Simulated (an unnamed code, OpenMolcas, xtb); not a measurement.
**Redistribution: C4H9Cl + C3H9N → C4H11N + C3H7Cl**

Species: C4H9Cl (1-chlorobutane) `CCCCCl`, singlet; C3H9N (propylamine) `CCCN`, singlet; C4H11N `CCCCN`, singlet; C3H7Cl `CCCCl`, singlet. The partners trade Cl for NH2; both sit on C, so the bond types are kept.

Shapes, held fixed at every level: PBE0-D4/def2-TZVP. Flexible molecules stand in one conformer, not always the lowest. Programs: unnamed code, OpenMolcas 26.06, xtb 6.7.1. Electronic energies: no zero-point or thermal term.

```csv
level,kind,ΔE (kJ/mol),less CCSD(T)/CBS estimate
GFN1-xTB,semi-empirical,+4.0,+2.8
HF/def2-SVP,Hartree–Fock,+1.5,+0.3
PBE-D4/def2-TZVPP,GGA,+2.2,+1.0
B3LYP/6-31G* (spherical functions),global hybrid,+3.9,+2.7
B3LYP-D4/def2-TZVPP,global hybrid,+1.3,+0.1
wB97M-V/def2-TZVPP,range-separated hybrid,+0.9,-0.3
wB97X-V/def2-TZVPP,range-separated hybrid,+1.1,-0.1
CCSD/def2-TZVPP,coupled cluster or CI,+1.2,0.0
CCSD(T)/CBS estimate,coupled cluster or CI,+1.2,0.0
```

The highest level, CCSD(T)/CBS estimate, gives ΔE = +1.2 kJ/mol; the levels span +0.9 to +4.0. That is about zero within the method's error. The column of differences is taken from that level and isn't an error. No measured value is set beside it here. The CBS estimate extrapolates MP2 from def2-TZVPP and def2-QZVPP and adds CCSD(T) − MP2 in the triple-zeta set, cores frozen.

The unnamed code was a development build.
